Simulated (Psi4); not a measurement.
# C2F3 (trifluorovinyl radical) at UHF/STO-3G, part 2 of 2

Psi4 1.11. The steps go on from the part before.

### Step 3. The singlet anion: a single-point energy at HF/STO-3G

Contents of calc.py:

```python
import psi4

psi4.set_memory('2200 MB')
psi4.set_num_threads(1)
psi4.set_output_file('c2f3.out', False)

mol = psi4.geometry("""
-1 1
F      0.577720    -1.033470     1.511080
C      0.506940     0.038840     0.785720
C     -0.126500     0.247860    -0.343200
F     -0.848620    -0.650470    -0.980670
F     -0.109540     1.397240    -0.972920
symmetry c1
""")

psi4.set_options({
    'basis': 'STO-3G',
    'puream': True,
    'e_convergence': 1e-09,
    'd_convergence': 1e-08,
    'scf_type': 'pk',
})

e, wfn = psi4.energy('hf', molecule=mol, return_wfn=True)
psi4.oeprop(wfn, 'LOWDIN_CHARGES', 'MAYER_INDICES', 'QUADRUPOLE')
print('E =', round(e, 9))
for k, v in sorted(psi4.core.scalar_variables().items()):
    print(f'{k:45s} {v:18.10f}')
```

Run with:

```bash
python calc.py
```

c2f3.out:

```text
Psi4 1.11 release

   => Loading Basis Set <=

    Name: STO-3G
    Role: ORBITAL
    Keyword: BASIS

         ---------------------------------------------------------
                                   SCF
                              RHF Reference
                        1 Threads,   2098 MiB Core
         ---------------------------------------------------------

  ==> Geometry <==

    Molecular point group: c1
    Full point group: C1

    Geometry (in Angstrom), charge = -1, multiplicity = 1:

       Center              X                  Y                   Z               Mass
    ------------   -----------------  -----------------  -----------------  -----------------
         F            0.610591974973    -1.008697643716     1.549313661017    18.998403162730
         C            0.539811974973     0.063612356284     0.823953661017    12.000000000000
         C           -0.093628025027     0.272632356284    -0.304966338983    12.000000000000
         F           -0.815748025027    -0.625697643716    -0.942436338983    18.998403162730
         F           -0.076668025027     1.422012356284    -0.934686338983    18.998403162730

  Running in c1 symmetry.

  Rotational constants: A =      0.37935  B =      0.12631  C =      0.09476 [cm^-1]
  Rotational constants: A =  11372.63221  B =   3786.61686  C =   2840.76082 [MHz]
  Nuclear repulsion =  163.403943792540275

  Charge       = -1
  Multiplicity = 1
  Electrons    = 40
  Nalpha       = 20
  Nbeta        = 20

  ==> Algorithm <==

  SCF Algorithm Type is PK.
  DIIS enabled.
  MOM disabled.
  Fractional occupation disabled.
  Guess Type is SAD.
  Energy threshold   = 1.00e-09
  Density threshold  = 1.00e-08
  Integral threshold = 1.00e-12

  ==> Primary Basis <==

  Basis Set: STO-3G
    Blend: STO-3G
    Number of shells: 15
    Number of basis functions: 25
    Number of Cartesian functions: 25
    Spherical Harmonics?: true
    Max angular momentum: 1

  ==> Integral Setup <==

  Using in-core PK algorithm.
   Calculation information:
      Number of atoms:                   5
      Number of AO shells:              15
      Number of primitives:             45
      Number of atomic orbitals:        25
      Number of basis functions:        25

      Integral cutoff                 1.00e-12
      Number of threads:                 1

  Performing in-core PK
  Using 105950 doubles for integral storage.
  We computed 6354 shell quartets total.
  Whereas there are 7260 unique shell quartets.

  ==> DiskJK: Disk-Based J/K Matrices <==

    J tasked:                  Yes
    K tasked:                  Yes
    wK tasked:                  No
    Memory [MiB]:             1573
    Schwarz Cutoff:          1E-12

  Minimum eigenvalue in the overlap matrix is 1.9140514409E-01.
  Reciprocal condition number of the overlap matrix is 9.7228783535E-02.
    Using symmetric orthogonalization.

  ==> Pre-Iterations <==

  SCF Guess: Superposition of Atomic Densities via on-the-fly atomic UHF (no occupation information).

   -------------------------
    Irrep   Nso     Nmo
   -------------------------
     A         25      25
   -------------------------
    Total      25      25
   -------------------------

  ==> Iterations <==

                        Total Energy        Delta E     RMS |[F,P]|

   @RHF iter SAD:  -366.84403651178263   -3.66844e+02   0.00000e+00
   @RHF iter   1:  -368.50353552460831   -1.65950e+00   1.60012e-02 ADIIS/DIIS
   @RHF iter   2:  -368.60383818533239   -1.00303e-01   7.09949e-03 ADIIS/DIIS
   @RHF iter   3:  -368.62259249854804   -1.87543e-02   1.30260e-03 ADIIS/DIIS
   @RHF iter   4:  -368.62434806445873   -1.75557e-03   4.77367e-04 ADIIS/DIIS
   @RHF iter   5:  -368.62453826539360   -1.90201e-04   1.37505e-04 ADIIS/DIIS
   @RHF iter   6:  -368.62455645985915   -1.81945e-05   2.30043e-05 DIIS
   @RHF iter   7:  -368.62455694892031   -4.89061e-07   3.82340e-06 DIIS
   @RHF iter   8:  -368.62455696159992   -1.26796e-08   4.68105e-07 DIIS
   @RHF iter   9:  -368.62455696178358   -1.83661e-10   8.50754e-08 DIIS
   @RHF iter  10:  -368.62455696178978   -6.19593e-12   1.08217e-08 DIIS
   @RHF iter  11:  -368.62455696179018   -3.97904e-13   1.79460e-09 DIIS
  Energy and wave function converged.

  ==> Post-Iterations <==

    Orbital Energies [Eh]
    ---------------------

    Doubly Occupied:

       1A    -25.644752     2A    -25.623828     3A    -25.614979
       4A    -10.753020     5A    -10.566665     6A     -1.272362
       7A     -1.224392     8A     -1.205652     9A     -0.601552
      10A     -0.412243    11A     -0.330423    12A     -0.317855
      13A     -0.315158    14A     -0.236631    15A     -0.234458
      16A     -0.211961    17A     -0.180462    18A     -0.166646
      19A      0.084677    20A      0.113363

    Virtual:

      21A      0.725826    22A      0.896956    23A      0.970456
      24A      1.220638    25A      1.447882

    Final Occupation by Irrep:
              A
    DOCC [    20 ]
    NA   [    20 ]
    NB   [    20 ]

  @RHF Final Energy:  -368.62455696179018

   => Energetics <=

    Nuclear Repulsion Energy =            163.4039437925402751
    One-Electron Energy =                -854.6270001922605388
    Two-Electron Energy =                 322.5984994379300588
    Total Energy =                       -368.6245569617901765

Computation Completed

Properties will be evaluated at   0.000000,   0.000000,   0.000000 [a0]

Properties computed using the SCF density matrix

 Multipole Moments:

 ------------------------------------------------------------------------------------
     Multipole            Electronic (a.u.)      Nuclear  (a.u.)        Total (a.u.)
 ------------------------------------------------------------------------------------

 L = 1.  Multiply by 2.5417464519 to convert [e a0] to [Debye]
 Dipole X            :         -0.7928564            0.2658599           -0.5269964
 Dipole Y            :         -0.5460532            0.2003523           -0.3457009
 Dipole Z            :         -0.9515663            0.3092400           -0.6423262
 Magnitude           :                                                    0.8998985

 ------------------------------------------------------------------------------------

	total time  =          0 seconds =       0.00 minutes

Properties will be evaluated at   0.000000,   0.000000,   0.000000 [a0]
OEProp: No title given, name of density matrix used for the following properties is 'SCF density'

 Multipole Moments:

 ------------------------------------------------------------------------------------
     Multipole            Electronic (a.u.)      Nuclear  (a.u.)        Total (a.u.)
 ------------------------------------------------------------------------------------

 L = 1.  Multiply by 2.5417464519 to convert [e a0] to [Debye]
 Dipole X            :         -0.7928564            0.2658599           -0.5269964
 Dipole Y            :         -0.5460532            0.2003523           -0.3457009
 Dipole Z            :         -0.9515663            0.3092400           -0.6423262
 Magnitude           :                                                    0.8998985

 L = 2.  Multiply by 1.3450342976 to convert [e a0^2] to [Debye ang]
 Quadrupole XX       :        -58.4565492           39.9898107          -18.4667385
 Quadrupole XY       :          5.8837896           -6.7055650           -0.8217754
 Quadrupole XZ       :        -70.3544654           67.5575735           -2.7968920
 Quadrupole YY       :       -132.0029567          111.9530187          -20.0499379
 Quadrupole YZ       :         75.4176323          -74.6516091            0.7660232
 Quadrupole ZZ       :       -171.6222723          150.3104155          -21.3118567
 Traceless XX        :         62.2373768          -60.7612709            1.4761059
 Traceless YY        :        -11.3090306           11.2019370           -0.1070935
 Traceless ZZ        :        -50.9283462           49.5593339           -1.3690124

 ------------------------------------------------------------------------------------
  Lowdin Charges: (a.u.)
   Center  Symbol    Alpha    Beta     Spin     Total
       1     F     4.58471  4.58471  0.00000 -0.16942
       2     C     3.19884  3.19884  0.00000 -0.39769
       3     C     3.02202  3.02202  0.00000 -0.04403
       4     F     4.60463  4.60463  0.00000 -0.20926
       5     F     4.58980  4.58980  0.00000 -0.17960

  Total alpha = 20.00000, Total beta = 20.00000, Total charge = -1.00000

  Mayer Bond Indices:

  Irrep: 1 Size: 5 x 5

                 1                   2                   3                   4                   5

    1     0.00000000000000     0.97913647626681     0.07658550750990     0.00601286573103     0.01273489608734
    2     0.97913647626681     0.00000000000000     1.78709481744992     0.09161016058910     0.07215440688755
    3     0.07658550750990     1.78709481744992     0.00000000000000     0.88099911595205     0.91695415508559
    4     0.00601286573103     0.09161016058910     0.88099911595205     0.00000000000000     0.05468915394002
    5     0.01273489608734     0.07215440688755     0.91695415508559     0.05468915394002     0.00000000000000

  Atomic Valences:

 #  #
 Irrep: 1
      1:    1.074469745595081
      2:    2.929995861193384
      3:    3.661633595997460
      4:    1.033311296212200
      5:    1.056532612000504
```

Standard output:

```text
E = -368.624556962
CURRENT ENERGY                                   -368.6245569618
CURRENT REFERENCE ENERGY                         -368.6245569618
DD SOLVATION ENERGY                                 0.0000000000
HF KINETIC ENERGY                                 367.2413152406
HF POTENTIAL ENERGY                              -735.8658722024
HF TOTAL ENERGY                                  -368.6245569618
HF VIRIAL RATIO                                     2.0037665744
NUCLEAR REPULSION ENERGY                          163.4039437925
ONE-ELECTRON ENERGY                              -854.6270001923
PCM POLARIZATION ENERGY                             0.0000000000
PE ENERGY                                           0.0000000000
SCF ITERATION ENERGY                             -368.6245569618
SCF ITERATIONS                                     11.0000000000
SCF TOTAL ENERGY                                 -368.6245569618
TWO-ELECTRON ENERGY                               322.5984994379
```

It took 1.4 s on 1 thread of Intel Xeon 6975P-C (Granite Rapids), shared host; peak memory 0.18 GiB.

### Step 4. Summary of results

What follows sums up all 2 parts.

Level: UHF/STO-3G.

```
                                                            quantity          value
                                          doublet C2F3: total energy  -368.80190 Eh
                                         doublet C2F3: dipole moment         0.49 D
                    doublet C2F3: HOMO energy (highest over α and β)       -7.80 eV
                     doublet C2F3: LUMO energy (lowest over α and β)        6.38 eV
                                                  doublet C2F3: ⟨S²⟩          1.059
                              doublet C2F3: largest force on an atom     3.068 eV/Å
                                         singlet anion: total energy  -368.62456 Eh
                                          singlet anion: HOMO energy        3.08 eV
                                          singlet anion: LUMO energy       19.75 eV
singlet anion: HOMO–LUMO gap (to an unbound level, set by the basis)       16.67 eV
                   vertical electron affinity (to the singlet anion)      -4.826 eV
```

**Reading.** The anion lies 4.83 eV (111 kcal/mol) above the neutral: the electron isn't bound at this level, and such a value depends on the basis. Without diffuse functions anions come out too high. Hartree–Fock misses the correlation that binds many anions. The largest force (doublet C2F3) is 3.07 eV/Å: the shape isn't a stationary point for this species at this level. In a minimal basis such a difference can be off by several eV, whatever the method. ⟨S²⟩ (doublet C2F3) is 1.06 where a pure doublet has 0.75: the reference is spin-contaminated. The HOMO (singlet anion) lies at positive energy, 3.08 eV: the electron is unbound at this level or held by a compact basis; values depend on the basis.
